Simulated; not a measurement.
**HF/6-31G(d) (spherical functions) run of C5H11Cl (2-chloro-3-methylbutane)**

What is the vertical singlet–triplet gap of C5H11Cl (2-chloro-3-methylbutane) at HF/6-31G* (spherical functions)? 

The calculation is run with an electronic-structure code.

23 further runs of the same task are left out: 1 that didn't finish, 22 set aside as unsound or not needed. Runs told in other sessions of the task aren't counted.

### 1 The structure to begin with

C5H11Cl has 17 atoms, charge 0, and is taken as a singlet. SMILES: `CC(C)C(C)Cl`. Geometry: relaxed at PBE0-D4/def2-TZVP. This is one conformer, not always the lowest.

Bond lengths: C1–C2 1.521 Å, C2–C3 1.526 Å, C2–C4 1.526 Å, C4–C5 1.512 Å, C4–Cl6 1.807 Å, C1–H7 1.090 Å, C1–H8 1.095 Å, C1–H9 1.092 Å, C2–H10 1.097 Å, C3–H11 1.091 Å, C3–H12 1.092 Å, C3–H13 1.095 Å, C4–H14 1.094 Å, C5–H15 1.092 Å, C5–H16 1.092 Å, C5–H17 1.090 Å. Some angles: C1–C2–C3 110.0°, C1–C2–C4 111.9°, C3–C2–C4 110.6°, C2–C4–C5 114.9°, C2–C4–Cl6 109.8°, C5–C4–Cl6 107.8°, C1–C2–H10 108.8°, C3–C2–H10 108.5°, C4–C2–H10 107.0°, C2–C1–H7 111.7°.

### 2 The energy at HF/6-31G(d) (spherical functions)

input.yaml reads:

```yaml
crystal:
  periodic: [false, false, false]
  atoms:
    - symbol: C
      position_ang: [0.462380, 1.729000, -0.715860]
    - symbol: C
      position_ang: [-0.118150, 0.340340, -0.495540]
    - symbol: C
      position_ang: [0.783310, -0.709390, -1.138430]
    - symbol: C
      position_ang: [-0.322210, 0.036850, 0.986050]
    - symbol: C
      position_ang: [-0.842630, -1.350590, 1.285390]
    - symbol: Cl
      position_ang: [-1.476870, 1.227720, 1.701880]
    - symbol: H
      position_ang: [-0.172600, 2.504700, -0.288090]
    - symbol: H
      position_ang: [1.452720, 1.809390, -0.255920]
    - symbol: H
      position_ang: [0.576150, 1.929950, -1.783400]
    - symbol: H
      position_ang: [-1.105110, 0.291000, -0.971890]
    - symbol: H
      position_ang: [0.335280, -1.703760, -1.136990]
    - symbol: H
      position_ang: [0.986550, -0.439870, -2.177030]
    - symbol: H
      position_ang: [1.746400, -0.768940, -0.621020]
    - symbol: H
      position_ang: [0.614680, 0.212030, 1.522200]
    - symbol: H
      position_ang: [-0.104800, -2.104260, 1.002840]
    - symbol: H
      position_ang: [-1.766740, -1.543760, 0.735640]
    - symbol: H
      position_ang: [-1.048380, -1.460420, 2.350160]
basis:
  gaussian:
    orbitals: 6-31G_st_-spherical.json
accuracy: high
output:
  orbitals: {seedname: orbitals}
hamiltonian:
  xc: hf
```

The basis set 6-31G* is read from a file made from the Basis Set Exchange's data (not shown).

On the command line:

```sh
$ dft run input.yaml --threads 1 --pin off --max-ram 3480MiB --events-out events.jsonl --progress --plain --runs-dir runs
```

What it wrote:

```text
Warning: RAYON_NUM_THREADS=1 ignored (pool sized by the plan → 1); use --threads N
Functional definition: HF
  name "HF"
  exchange = exact_x
  correlation = 0
2836 factors; integrals over basis functions are off by at most 4.4e-9 eV
mean field evaluation 1: about -17826.8959 eV, gradient 3.0e1 eV
mean field evaluation 2: about -17826.8965 eV, gradient 3.0e1 eV
mean field evaluation 4: about -17829.7287 eV, gradient 3.2e0 eV
mean field evaluation 8: about -17829.7610 eV, gradient 9.2e-5 eV
mean field -17829.76096596 eV, -655.2316300530 hartree, gradient 1.3e-8 eV, S^2 0.000000; 0 other end points of the search recorded, 0 dependent functions left out
reference -17829.76096596 eV, -655.2316300530 hartree; 29, 29 occupied and 81, 81 virtual orbitals, 2836 factors
Total energy: -17829.76096596 eV, -655.2316300530 hartree
```

It took 6.6 s on 1 thread of Arm Neoverse V2, shared host; peak memory 0.43 GiB.

### 3 The triplet, same level

in.yaml reads:

```yaml
crystal:
  periodic: [false, false, false]
  atoms:
    - {symbol: C, position_ang: [0.462380, 1.729000, -0.715860]}
    - {symbol: C, position_ang: [-0.118150, 0.340340, -0.495540]}
    - {symbol: C, position_ang: [0.783310, -0.709390, -1.138430]}
    - {symbol: C, position_ang: [-0.322210, 0.036850, 0.986050]}
    - {symbol: C, position_ang: [-0.842630, -1.350590, 1.285390]}
    - {symbol: Cl, position_ang: [-1.476870, 1.227720, 1.701880]}
    - {symbol: H, position_ang: [-0.172600, 2.504700, -0.288090]}
    - {symbol: H, position_ang: [1.452720, 1.809390, -0.255920]}
    - {symbol: H, position_ang: [0.576150, 1.929950, -1.783400]}
    - {symbol: H, position_ang: [-1.105110, 0.291000, -0.971890]}
    - {symbol: H, position_ang: [0.335280, -1.703760, -1.136990]}
    - {symbol: H, position_ang: [0.986550, -0.439870, -2.177030]}
    - {symbol: H, position_ang: [1.746400, -0.768940, -0.621020]}
    - {symbol: H, position_ang: [0.614680, 0.212030, 1.522200]}
    - {symbol: H, position_ang: [-0.104800, -2.104260, 1.002840]}
    - {symbol: H, position_ang: [-1.766740, -1.543760, 0.735640]}
    - {symbol: H, position_ang: [-1.048380, -1.460420, 2.350160]}
basis:
  gaussian: {orbitals: 6-31G_st_-spherical.json}
magnetization: {spin_polarized: true, initial_magnetization: 2}
hamiltonian: {xc: hf}
accuracy: high
output: {orbitals: {seedname: orbitals}}
```

The basis set 6-31G* is read from a file made from the Basis Set Exchange's data (not shown).

On the command line:

```sh
$ dft run in.yaml --threads 1 --pin off --max-ram 3480MiB --events-out events.jsonl --progress --plain --runs-dir runs
```

What it wrote:

```text
Warning: RAYON_NUM_THREADS=1 ignored (pool sized by the plan → 1); use --threads N
[... 4 set-up lines as earlier in the session ...]
2836 factors; integrals over basis functions are off by at most 4.4e-9 eV
mean field evaluation 1: about -17818.0426 eV, gradient 2.2e1 eV
mean field evaluation 2: about -17818.0502 eV, gradient 2.2e1 eV
mean field evaluation 4: about -17822.0947 eV, gradient 3.9e0 eV
mean field evaluation 8: about -17822.8963 eV, gradient 3.0e-1 eV
mean field evaluation 16: about -17822.8977 eV, gradient 2.4e-2 eV
mean field evaluation 32: about -17822.9296 eV, gradient 2.5e-8 eV
mean field evaluation 64: about -17822.9122 eV, gradient 4.0e-2 eV
mean field evaluation 96: about -17822.9273 eV, gradient 5.5e-2 eV
mean field -17822.92958477 eV, -654.9805814247 hartree, gradient 2.5e-8 eV, S^2 2.015440; 2 other end points of the search recorded, 0 dependent functions left out
reference -17822.92958477 eV, -654.9805814247 hartree; 30, 28 occupied and 80, 82 virtual orbitals, 2836 factors
Total energy: -17822.92958477 eV, -654.9805814247 hartree
```

Wall time 24 s (1 thread of Arm Neoverse V2, shared host); peak memory 0.56 GiB.

### 4 Results

Level: HF/6-31G* (spherical functions).

| quantity | value |
| --- | --- |
| singlet: total energy | -655.23163 Eh |
| singlet: HOMO energy | -11.46 eV |
| singlet: LUMO energy | 5.33 eV |
| singlet: HOMO–LUMO gap | 16.80 eV |
| triplet: total energy | -654.98058 Eh |
| triplet: HOMO energy (highest over α and β) | -4.59 eV |
| triplet: LUMO energy (lowest over α and β) | -0.98 eV |
| triplet: ⟨S²⟩ | 2.015 |
| vertical energy of the triplet above the singlet | 6.831 eV |

At this shape the triplet lies 6.83 eV (158 kcal/mol) above the singlet.
